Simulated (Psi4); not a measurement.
**O3 (ozone) at CAM-B3LYP/pcseg-0 (sweep point 1)**

Aim: the vertical singlet–triplet gap of O3 (ozone) at CAM-B3LYP/pcseg-0 (sweep point 1), from 2 runs. 

Program for the calculation: Psi4 1.11.

## (1) The molecule

O3: 3 atoms, total charge 0, spin state singlet. SMILES: `O=[O+][O-]`. Geometry: relaxed at PBE0-D4/def2-TZVP.

Bond lengths: O1–O2 1.238 Å, O2–O3 1.238 Å. Angles: O1–O2–O3 118.4°.

## (2) The energy at CAM-B3LYP/pcseg-0 (sweep point 1)

calc.in reads:

```
memory 1600 MB

molecule mol {
  0 1
  O      0.848700    -0.535900     0.409500
  O     -0.228900    -0.317600    -0.159400
  O     -0.619800     0.853500    -0.250100
  units angstrom
  symmetry c1
}

set basis pcseg-0
set puream true
set scf_type pk
set dft_radial_points 99
set dft_spherical_points 590

energy_value, wavefunction = energy('cam-b3lyp', return_wfn=True)
```

Command:

```bash
$ psi4 -n 1 calc.in calc.out
```

calc.out, shortened:

```text
[...]
  Running in c1 symmetry.
[...]
  Nuclear repulsion =   70.641648328371076
[...]
  Multiplicity = 1
[...]
  Nalpha       = 12
  Nbeta        = 12
[...]
    Number of basis functions: 27
[...]
   @RKS iter   1:  -224.45203396426137    6.47939e-02   2.56525e-02 DIIS/ADIIS
[...]
   @RKS iter   8:  -224.63897817384836   -9.75801e-08   7.66504e-07 DIIS
[...]
    Orbital Energies [Eh]
    ---------------------
    Doubly Occupied:
       1A    -19.522685     2A    -19.333070     3A    -19.332915
       4A     -1.528589     5A     -1.226643     6A     -0.843449
       7A     -0.711361     8A     -0.683659     9A     -0.659070
      10A     -0.431984    11A     -0.424796    12A     -0.405317
[...]
  @RKS Final Energy:  -224.63897817384836
   => Energetics <=
    Nuclear Repulsion Energy =             70.6416483283710761
    One-Electron Energy =                -447.3685049832280924
    Two-Electron Energy =                 170.9645780689145340
    DFT Exchange-Correlation Energy =     -18.8766995879059110
    Empirical Dispersion Energy =           0.0000000000000000
    VV10 Nonlocal Energy =                  0.0000000000000000
    Total Energy =                       -224.6389781738483578
[...]
 Multipole Moments:
 ------------------------------------------------------------------------------------
     Multipole            Electronic (a.u.)      Nuclear  (a.u.)        Total (a.u.)
 ------------------------------------------------------------------------------------
 L = 1.  Multiply by 2.5417464519 to convert [e a0] to [Debye]
 Dipole X            :         -0.1259569            0.0000000           -0.1259569
 Dipole Y            :         -0.1448348           -0.0000000           -0.1448348
 Dipole Z            :         -0.0000000            0.0000000           -0.0000000
 Magnitude           :                                                    0.1919434
[...]
```

Run time: 5.7 s. Hardware: 1 thread of AMD EPYC 7R43 (Zen 3), shared host; peak memory 0.3 GiB.

## (3) The triplet at the same level

calc.inp reads:

```
memory 1.6 GB

molecule {
  0 3
  O      0.848700    -0.535900     0.409500
  O     -0.228900    -0.317600    -0.159400
  O     -0.619800     0.853500    -0.250100
  units angstrom
  symmetry c1
}

set {
  basis                pcseg-0
  reference            uks
  puream               true
  scf_type             pk
  dft_radial_points    99
  dft_spherical_points 590
  maxiter              150
}

energy_value = energy("cam-b3lyp")
```

Command:

```bash
$ psi4 -n 1 calc.inp calc.out
```

calc.out, shortened:

```text
[...]
  Running in c1 symmetry.
[...]
  Nuclear repulsion =   70.641648328371076
[...]
  Multiplicity = 3
[...]
  Nalpha       = 13
  Nbeta        = 11
[...]
    Number of basis functions: 27
[...]
   @UKS iter   1:  -224.47147414311996    4.53538e-02   2.08178e-02 DIIS/ADIIS
[...]
   @UKS iter   9:  -224.59995382190661   -1.58880e-08   5.56921e-07 DIIS
[...]
   @S^2 Observed:                2.010188137E+00
[...]
    Orbital Energies [Eh]
    ---------------------
    Alpha Occupied:
       1A    -19.491992     2A    -19.338831     3A    -19.338696
       4A     -1.527360     5A     -1.240224     6A     -0.874056
       7A     -0.730735     8A     -0.699150     9A     -0.676753
      10A     -0.486150    11A     -0.453979    12A     -0.448003
      13A     -0.362146
    Alpha Virtual:
      14A      0.149362    15A      0.248110    16A      0.851113
      17A      1.035934    18A      1.071625    19A      1.276442
      20A      1.331271    21A      1.422990    22A      1.452775
      23A      1.499664    24A      1.522046    25A      1.564486
[...]
  @UKS Final Energy:  -224.59995382190661
   => Energetics <=
    Nuclear Repulsion Energy =             70.6416483283710761
    One-Electron Energy =                -447.5049027724456323
    Two-Electron Energy =                 171.1740343567313971
    DFT Exchange-Correlation Energy =     -18.9107337345634683
    Empirical Dispersion Energy =           0.0000000000000000
    VV10 Nonlocal Energy =                  0.0000000000000000
    Total Energy =                       -224.5999538219066096
[...]
 Multipole Moments:
 ------------------------------------------------------------------------------------
     Multipole            Electronic (a.u.)      Nuclear  (a.u.)        Total (a.u.)
 ------------------------------------------------------------------------------------
 L = 1.  Multiply by 2.5417464519 to convert [e a0] to [Debye]
 Dipole X            :         -0.0990727            0.0000000           -0.0990727
 Dipole Y            :         -0.1139158           -0.0000000           -0.1139158
 Dipole Z            :          0.0000000            0.0000000            0.0000000
 Magnitude           :                                                    0.1509709
[...]
```

Wall time 6.9 s (1 thread of AMD EPYC 7R43 (Zen 3), shared host); peak memory 0.31 GiB.

## (4) Summary of results

At CAM-B3LYP/pcseg-0 (sweep point 1):

| quantity | value |
| --- | --- |
| singlet: total energy | -224.63898 Eh |
| singlet: dipole moment | 0.49 D |
| singlet: HOMO energy | -11.03 eV |
| singlet: LUMO energy | -3.73 eV |
| singlet: HOMO–LUMO gap | 7.30 eV |
| triplet: total energy | -224.59995 Eh |
| triplet: dipole moment | 0.38 D |
| triplet: HOMO energy (highest over α and β) | -9.85 eV |
| triplet: LUMO energy (lowest over α and β) | -4.68 eV |
| triplet: ⟨S²⟩ | 2.010 |
| vertical energy of the triplet above the singlet | 1.062 eV |

At this shape the triplet lies 1.06 eV (102 kJ/mol) above the singlet.
